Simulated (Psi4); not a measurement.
# UTPSS/def2-SVPD run of CH5BN (SMILES B[N]C)

What is the vertical doublet–quartet gap of CH5BN at UTPSS/def2-SVPD? 

The calculation is run with Psi4 1.11.

2 further runs of the same task are left out: 2 set aside as unsound or not needed. Runs told in other sessions of the task aren't counted.

## Step 1: Starting point

CH5BN has 8 atoms, charge 0, and is taken as a doublet. As SMILES, `B[N]C`. The coordinates come from a PBE0-D4/def2-TZVP relaxation.

Bond lengths: B1–N2 1.332 Å, N2–C3 1.390 Å, B1–H4 1.210 Å, B1–H5 1.203 Å, C3–H6 1.096 Å, C3–H7 1.096 Å, C3–H8 1.102 Å. Angles: B1–N2–C3 164.6°, N2–B1–H4 118.7°, N2–B1–H5 121.1°, N2–C3–H6 112.2°, N2–C3–H7 112.2°, N2–C3–H8 109.0°, H4–B1–H5 120.3°, H6–C3–H7 109.2°, H6–C3–H8 107.0°, H7–C3–H8 107.0°.

## Step 2: Energy and gradient at UTPSS/def2-SVPD

Input file ch5bn.xyz:

```xyz
8
CH5BN
B     -0.373900     1.096100    -0.965000
N      0.058500     0.275600    -0.008700
C      0.339600    -0.835900     0.776800
H     -1.007800     0.632300    -1.885400
H     -0.143000     2.276400    -0.921600
H     -0.096400    -0.755000     1.778600
H      1.416200    -1.018200     0.865300
H     -0.101000    -1.728600     0.304400
```

Input file run.py:

```python
import psi4

psi4.set_memory('2200 MB')
psi4.set_num_threads(1)
psi4.core.set_output_file('psi4.out', False)

with open('ch5bn.xyz') as f:
    atoms = ''.join(f.readlines()[2:])
m = psi4.geometry('0 2\n' + atoms + 'symmetry c1')

psi4.set_options({
    'reference': 'uks',
    'puream': True,
    'e_convergence': 1e-09,
    'd_convergence': 1e-08,
    'scf_type': 'pk',
    'dft_radial_points': 99,
    'dft_spherical_points': 590,
    'maxiter': 100,
})

e = psi4.gradient('tpss/def2-SVPD', molecule=m)
print('gradient / Eh bohr^-1')
print(e.np.round(6))
```

Run with:

```
$ python run.py
```

psi4.out, shortened:

```text
[...]
  Running in c1 symmetry.
[...]
  Nuclear repulsion =   63.858645311702894
[...]
  Multiplicity = 2
[...]
  Nalpha       = 12
  Nbeta        = 11
[...]
    Number of basis functions: 100
[...]
   @UKS iter   1:  -120.34654518161607   -3.29551e-01   6.96920e-03 DIIS/ADIIS
[...]
   @UKS iter  14:  -120.61940038844781   -1.33582e-12   2.39141e-09 DIIS
[...]
   @S^2 Observed:                7.566640231E-01
[...]
    Orbital Energies [Eh]
    ---------------------
    Alpha Occupied:
       1A    -14.136047     2A    -10.057103     3A     -6.583536
       4A     -0.831099     5A     -0.633936     6A     -0.476394
       7A     -0.430447     8A     -0.418764     9A     -0.375842
      10A     -0.334786    11A     -0.250507    12A     -0.214978
    Alpha Virtual:
      13A     -0.011967    14A      0.005580    15A      0.043750
      16A      0.076914    17A      0.079709    18A      0.092457
      19A      0.106166    20A      0.115291    21A      0.121113
      22A      0.132392    23A      0.149303    24A      0.169200
      25A      0.178395    26A      0.190604    27A      0.229300
[...]
  @UKS Final Energy:  -120.61940038844781
   => Energetics <=
    Nuclear Repulsion Energy =             63.8586453117028938
    One-Electron Energy =                -287.2931500448850102
    Two-Electron Energy =                 121.0582251261864144
    DFT Exchange-Correlation Energy =     -18.2431207814521237
    Empirical Dispersion Energy =           0.0000000000000000
    VV10 Nonlocal Energy =                  0.0000000000000000
    Total Energy =                       -120.6194003884478150
  UHF NO Occupations:
  HONO-2 :   10  A 1.9989971
  HONO-1 :   11  A 1.9988775
[...]
 Multipole Moments:
 ------------------------------------------------------------------------------------
     Multipole            Electronic (a.u.)      Nuclear  (a.u.)        Total (a.u.)
 ------------------------------------------------------------------------------------
 L = 1.  Multiply by 2.5417464519 to convert [e a0] to [Debye]
 Dipole X            :         -0.1698464            0.3450458            0.1751994
 Dipole Y            :          1.4253030           -2.0721516           -0.6468486
 Dipole Z            :         -0.6899502            1.1664878            0.4765376
 Magnitude           :                                                    0.8223114
[...]
  -Total Gradient:
     Atom            X                  Y                   Z
    ------   -----------------  -----------------  -----------------
       1        0.001201742866    -0.003580888683     0.003018507552
       2       -0.001236156458    -0.000520856088    -0.001857765318
       3       -0.000687323107     0.001262154712    -0.001585788249
       4        0.002539278920     0.000821875214     0.003982500702
       5       -0.000333358481    -0.004684805033     0.000793016806
       6        0.002743211507    -0.000473682866    -0.006463118049
       7       -0.006934970331     0.001190903212    -0.000637557575
       8        0.002707425782     0.005981280142     0.002751115478
[...]
```

The script printed:

```text
gradient / Eh bohr^-1
[[ 0.001202 -0.003581  0.003019]
 [-0.001236 -0.000521 -0.001858]
 [-0.000687  0.001262 -0.001586]
 [ 0.002539  0.000822  0.003983]
 [-0.000333 -0.004685  0.000793]
 [ 0.002743 -0.000474 -0.006463]
 [-0.006935  0.001191 -0.000638]
 [ 0.002707  0.005981  0.002751]]
```

Wall time 100 s (1 thread of Intel Xeon Platinum 8488C (Sapphire Rapids), shared host); peak memory 1.2 GiB.

## Step 3: The quartet at the same level

ch5bn.xyz is that of step 2.

Input file run.py:

```python
import numpy as np
from ase.calculators.psi4 import Psi4
from ase.io import read

atoms = read('ch5bn.xyz')
calc = Psi4(atoms=atoms, method='tpss', basis='def2-SVPD', memory='2200MB', num_threads=1, charge=0, multiplicity=4, label='psi4-calc', reference='uks')
calc.psi4.set_options({'puream': True, 'e_convergence': 1e-09, 'd_convergence': 1e-08, 'scf_type': 'pk', 'dft_radial_points': 99, 'dft_spherical_points': 590, 'maxiter': 100})
atoms.calc = calc

forces = atoms.get_forces()
print(f'energy: {atoms.get_potential_energy():.6f} eV')
print('forces / eV A^-1')
print(np.round(forces, 5))
```

Run with:

```
$ python run.py
```

psi4-calc.dat, shortened:

```text
[...]
  Running in c1 symmetry.
[...]
  Nuclear repulsion =   63.858645311702894
[...]
  Multiplicity = 4
[...]
  Nalpha       = 13
  Nbeta        = 10
[...]
    Number of basis functions: 100
[...]
   @UKS iter   1:  -120.18601550505481   -1.69022e-01   6.01807e-03 ADIIS/DIIS
[...]
   @UKS iter  14:  -120.42547370462238   -1.33582e-12   2.70704e-09 DIIS
[...]
   @S^2 Observed:                3.759750124E+00
[...]
  @UKS Final Energy:  -120.42547370462238
   => Energetics <=
    Nuclear Repulsion Energy =             63.8586453117028938
    One-Electron Energy =                -286.4290582085702113
    Two-Electron Energy =                 120.3764972740186892
    DFT Exchange-Correlation Energy =     -18.2315580817737519
    Empirical Dispersion Energy =           0.0000000000000000
    VV10 Nonlocal Energy =                  0.0000000000000000
    Total Energy =                       -120.4254737046223767
  UHF NO Occupations:
  HONO-2 :   11  A 1.0000000
  HONO-1 :   12  A 1.0000000
[...]
 Multipole Moments:
 ------------------------------------------------------------------------------------
     Multipole            Electronic (a.u.)      Nuclear  (a.u.)        Total (a.u.)
 ------------------------------------------------------------------------------------
 L = 1.  Multiply by 2.5417464519 to convert [e a0] to [Debye]
 Dipole X            :          0.1702408            0.3450458            0.5152866
 Dipole Y            :          0.6824152           -2.0721516           -1.3897363
 Dipole Z            :          0.0926771            1.1664878            1.2591650
 Magnitude           :                                                    1.9448352
[...]
  -Total Gradient:
     Atom            X                  Y                   Z
    ------   -----------------  -----------------  -----------------
       1        0.045547232434    -0.090379079123     0.101971362325
       2       -0.054011989471     0.103759601990    -0.119954994230
       3        0.013481228343    -0.006191188986     0.023969711300
       4        0.003922235554     0.000298097304     0.006433602751
       5        0.000347806916    -0.006554453735     0.002479972344
       6        0.002035523388    -0.004549703816    -0.012914524347
       7       -0.013297676335    -0.001873021025    -0.003700060481
       8        0.001975407329     0.005486109874     0.001715630019
[...]
```

Standard output:

```text
energy: -3276.944052 eV
forces / eV A^-1
[[-2.34213  4.64748 -5.24358]
 [ 2.77741 -5.33553  6.16833]
 [-0.69323  0.31836 -1.23257]
 [-0.20169 -0.01533 -0.33083]
 [-0.01788  0.33704 -0.12753]
 [-0.10467  0.23396  0.66409]
 [ 0.68379  0.09631  0.19026]
 [-0.10158 -0.28211 -0.08822]]
```

Run time: 98 s. Hardware: 1 thread of Intel Xeon Platinum 8488C (Sapphire Rapids), shared host; peak memory 1.2 GiB.

## Step 4: What came out

Level: UTPSS/def2-SVPD.

| quantity | value |
| --- | --- |
| doublet: total energy | -120.61940 Eh |
| doublet: dipole moment | 2.09 D |
| doublet: HOMO energy (highest over α and β) | -5.85 eV |
| doublet: LUMO energy (lowest over α and β) | -3.72 eV |
| doublet: ⟨S²⟩ | 0.757 |
| doublet: largest force on an atom | 0.366 eV/Å |
| quartet: total energy | -120.42547 Eh |
| quartet: dipole moment | 4.94 D |
| quartet: HOMO energy (highest over α and β) | -1.53 eV |
| quartet: ⟨S²⟩ | 3.760 |
| quartet: largest force on an atom | 8.616 eV/Å |
| vertical energy of the quartet above the doublet | 5.277 eV |

At this shape the quartet lies 5.28 eV (122 kcal/mol) above the doublet. The largest force (doublet) is 0.37 eV/Å: the shape isn't a stationary point for this species at this level.
